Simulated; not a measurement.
# doublet [BH3]−: levels of theory compared

Aim: a comparison of 6 runs (U-r2SCAN/3-21G, UBHLYP/3-21G, RPA@PBE/3-21G, UMP2/6-31G*, UBCCD(T)/3-21G, UCCSD/6-31G*) of doublet [BH3]−. 

The calculation is run with an electronic-structure code.

69 further runs of the same task are left out: 2 that didn't finish, 67 set aside as unsound or not needed.

### Step 1. Starting point

[BH3]− has 4 atoms, charge -1, and is taken as a doublet. As SMILES of the parent species, `[H]B([H])[H]`. The shape is that of a GFN2-xTB optimisation. That shape belongs to the parent species and isn't relaxed for this state.

Bond lengths: B1–H2 1.164 Å, B1–H3 1.165 Å, B1–H4 1.165 Å. Angles: H2–B1–H3 120.0°, H2–B1–H4 120.0°, H3–B1–H4 120.0°.

### Step 2. A single-point energy at U-r2SCAN/3-21G (run 1)

The input, input.yaml:

```yaml
crystal:
  periodic: [false, false, false]
  atoms:
    - symbol: B
      position_ang: [0.000060, 0.000030, -0.001400]
    - symbol: H
      position_ang: [1.163870, -0.030320, 0.015280]
    - symbol: H
      position_ang: [-0.555340, 1.023410, -0.018650]
    - symbol: H
      position_ang: [-0.608600, -0.993120, 0.004770]
basis:
  gaussian: {orbitals: 3-21G.json}
hamiltonian: {xc: {name: r2SCAN}}
accuracy: high
total_charge: -1
magnetization: {spin_polarized: true, initial_magnetization: 1}
```

The basis set 3-21G is read from a file made from the Basis Set Exchange's data (not shown).

Launch:

```bash
$ dft run input.yaml --threads 1 --pin off --max-ram 2610MiB --events-out events.jsonl --progress --plain --runs-dir runs
```

Log:

```text
Warning: RAYON_NUM_THREADS=1 ignored (pool sized by the plan → 1); use --threads N
Functional definition: r2SCAN
  name "r2SCAN"
  parameter k0 = 0.174
  parameter k1 = 0.065
  parameter a1 = 4.9479
  exchange = r2scan_x(k0 = k0, k1 = k1, a1 = a1)
  correlation = r2scan_c
294 factors; integrals over basis functions are off by at most 2.7e-9 eV
mean field evaluation 1: about -718.3093 eV, gradient 4.7e0 eV
mean field evaluation 2: about -718.4214 eV, gradient 3.2e0 eV
mean field evaluation 4: about -718.4929 eV, gradient 1.1e-1 eV
mean field evaluation 8: about -718.4687 eV, gradient 2.3e-3 eV
mean field evaluation 16: about -718.4687 eV, gradient 2.3e-8 eV
mean field -718.46873088 eV, -26.4032388643 hartree, gradient 2.4e-8 eV, S^2 0.756168; 0 other end points of the search recorded, 0 dependent functions left out
reference -718.46873174 eV, -26.4032388957 hartree; 5, 4 occupied and 10, 11 virtual orbitals, 294 factors
Total energy: -718.46873174 eV, -26.4032388957 hartree
```

Wall time 1.9 s (1 thread of Arm Neoverse V1, shared host); peak memory 0.14 GiB.

### Step 3. The energy at UBHLYP/3-21G (run 2)

The input, input.yaml:

```yaml
crystal:
  periodic: [false, false, false]
  atoms:
    - {symbol: B, position_ang: [0.000060, 0.000030, -0.001400]}
    - {symbol: H, position_ang: [1.163870, -0.030320, 0.015280]}
    - {symbol: H, position_ang: [-0.555340, 1.023410, -0.018650]}
    - {symbol: H, position_ang: [-0.608600, -0.993120, 0.004770]}
basis:
  gaussian:
    orbitals: 3-21G.json
total_charge: -1
magnetization:
  spin_polarized: true
  initial_magnetization: 1
hamiltonian:
  xc: {name: BHLYP}
accuracy: high
```

The basis set 3-21G is read from a file made from the Basis Set Exchange's data (not shown).

Launch:

```bash
$ dft run input.yaml --threads 1 --pin off --max-ram 2610MiB --events-out events.jsonl --progress --plain --runs-dir runs
```

Log:

```text
Warning: RAYON_NUM_THREADS=1 ignored (pool sized by the plan → 1); use --threads N
Functional definition: BHLYP
  name "BHLYP"
  parameter a = 0.5
  exchange = (1 - a)*b88_x + a*exact_x
  correlation = lyp_c
294 factors; integrals over basis functions are off by at most 2.7e-9 eV
mean field evaluation 1: about -718.2594 eV, gradient 4.1e0 eV
mean field evaluation 2: about -718.4081 eV, gradient 8.9e-1 eV
mean field evaluation 4: about -718.4177 eV, gradient 1.2e-1 eV
mean field evaluation 8: about -718.4022 eV, gradient 2.4e-3 eV
mean field evaluation 16: about -718.4022 eV, gradient 4.5e-8 eV
mean field -718.40220390 eV, -26.4007940428 hartree, gradient 4.5e-8 eV, S^2 0.753948; 0 other end points of the search recorded, 0 dependent functions left out
reference -718.40222194 eV, -26.4007947056 hartree; 5, 4 occupied and 10, 11 virtual orbitals, 294 factors
Total energy: -718.40222194 eV, -26.4007947056 hartree
```

Wall time 0.74 s (1 thread of Arm Neoverse V1, shared host); peak memory 0.095 GiB.

Runs 3 to 4 aren't shown in full; the table further down has their settings and results.

### Step 4. A single-point energy at UBCCD(T)/3-21G (run 5)

The input, job.yaml:

```yaml
crystal:
  periodic: [false, false, false]
  atoms:
    - {symbol: B, position_ang: [0.000060, 0.000030, -0.001400]}
    - {symbol: H, position_ang: [1.163870, -0.030320, 0.015280]}
    - {symbol: H, position_ang: [-0.555340, 1.023410, -0.018650]}
    - {symbol: H, position_ang: [-0.608600, -0.993120, 0.004770]}
basis:
  gaussian:
    orbitals: 3-21G.json
magnetization:
  spin_polarized: true
  initial_magnetization: 1
total_charge: -1
correlation:
  method: bccd_t
  frozen_orbitals: {B: 1, H: 0}
scf:
  omitted_lower_state_checks: [cluster_reference, increment]
accuracy: high
```

The basis set 3-21G is read from a file made from the Basis Set Exchange's data (not shown).

Launch:

```bash
$ dft run job.yaml --threads 1 --pin off --max-ram 2610MiB --events-out events.jsonl --progress --plain --runs-dir runs
```

Log, cut to the lines that bear on the results:

```text
Warning: RAYON_NUM_THREADS=1 ignored (pool sized by the plan → 1); use --threads N
Functional definition: HF
  name "HF"
[...]
294 factors; integrals over basis functions are off by at most 2.7e-9 eV
[...]
mean field -712.43385631 eV, -26.1814613143 hartree, gradient 6.7e-8 eV, S^2 0.761577; 0 other end points of the search recorded, 0 dependent functions left out
1 core orbitals not correlated: weight in the atoms' cores, before any rotation towards them, 1.000 or more for the frozen orbitals, at most 0.000 for the correlated occupied ones
reference -712.43385631 eV, -26.1814613143 hartree; 4, 3 occupied and 10, 11 virtual orbitals, 294 factors
second order -1.63426639 eV of doubles, -0.00000000 eV of singles
cycle   1  -1.96640312 eV  change   -3.3e-1 eV  update   4.1e-2
[...]
cycle  18  -2.10570820 eV  change  -5.2e-10 eV  update  2.7e-10
perturbative correction -0.02817932 eV, -0.0010355708 hartree
Total energy: -714.56774383 eV, -26.2598802343 hartree
Checks for a lower state left out: cluster_reference, increment
```

It took 0.2 s on 1 thread of Arm Neoverse V1, shared host.

### Step 5. The energy at UCCSD/6-31G(d) (spherical functions) (run 6)

The input, in.yaml:

```yaml
crystal:
  periodic: [false, false, false]
  atoms:
    - symbol: B
      position_ang: [0.000060, 0.000030, -0.001400]
    - symbol: H
      position_ang: [1.163870, -0.030320, 0.015280]
    - symbol: H
      position_ang: [-0.555340, 1.023410, -0.018650]
    - symbol: H
      position_ang: [-0.608600, -0.993120, 0.004770]
basis:
  gaussian: {orbitals: 6-31G_st_-spherical.json}
total_charge: -1
magnetization: {spin_polarized: true, initial_magnetization: 1}
correlation: {method: ccsd, frozen_orbitals: {B: 1, H: 0}}
accuracy: high
scf: {omitted_lower_state_checks: [cluster_reference, increment]}
```

The basis set 6-31G* is read from a file made from the Basis Set Exchange's data (not shown).

Launch:

```bash
$ dft run in.yaml --threads 1 --pin off --max-ram 2610MiB --events-out events.jsonl --progress --plain --runs-dir runs
```

Log, cut to the lines that bear on the results:

```text
Warning: RAYON_NUM_THREADS=1 ignored (pool sized by the plan → 1); use --threads N
[... 2 set-up lines as earlier in the session ...]
[...]
417 factors; integrals over basis functions are off by at most 3.7e-9 eV
[...]
mean field -716.33046035 eV, -26.3246588718 hartree, gradient 7.8e-9 eV, S^2 0.761610; 0 other end points of the search recorded, 0 dependent functions left out
1 core orbitals not correlated: weight in the atoms' cores, before any rotation towards them, 1.000 or more for the frozen orbitals, at most 0.000 for the correlated occupied ones
reference -716.33046035 eV, -26.3246588718 hartree; 4, 3 occupied and 15, 16 virtual orbitals, 417 factors
second order -2.29156060 eV of doubles, -0.00000000 eV of singles
cycle   1  -2.67889954 eV  change   -3.9e-1 eV  update   4.5e-2
[...]
cycle  17  -2.82865036 eV  change  -9.1e-11 eV  update  7.5e-10
Total energy: -719.15911071 eV, -26.4286098552 hartree
Checks for a lower state left out: cluster_reference, increment
```

Wall time 0.2 s (1 thread of Arm Neoverse V1, shared host).

### Step 6. All runs side by side

```csv
run,level,frozen core orbitals,energy (Eh),⟨S²⟩,wall time
1,U-r2SCAN/3-21G,–,-26.403239,0.756,1.9 s
2,UBHLYP/3-21G,–,-26.400795,0.754,0.74 s
3,RPA@PBE/3-21G,1,-26.306488,0.753,0.91 s
4,UMP2/6-31G* (spherical functions),1,-26.408872,0.762,0.1 s
5,UBCCD(T)/3-21G,1,-26.259880,0.762,0.2 s
6,UCCSD/6-31G* (spherical functions),1,-26.428610,0.762,0.2 s
```

### Step 7. What came out

```
                                         quantity         value
                              run 6: total energy  -26.42861 Eh
run 6: correlation energy (1 core orbital frozen)    -104.0 mEh
         run 6: ⟨S²⟩ of the reference determinant         0.762
                             run 6: T1 diagnostic         0.010
```

What this shows: Totals of different functionals can't be ranked against each other. All runs together took 4 s, the longest 1.9 s.
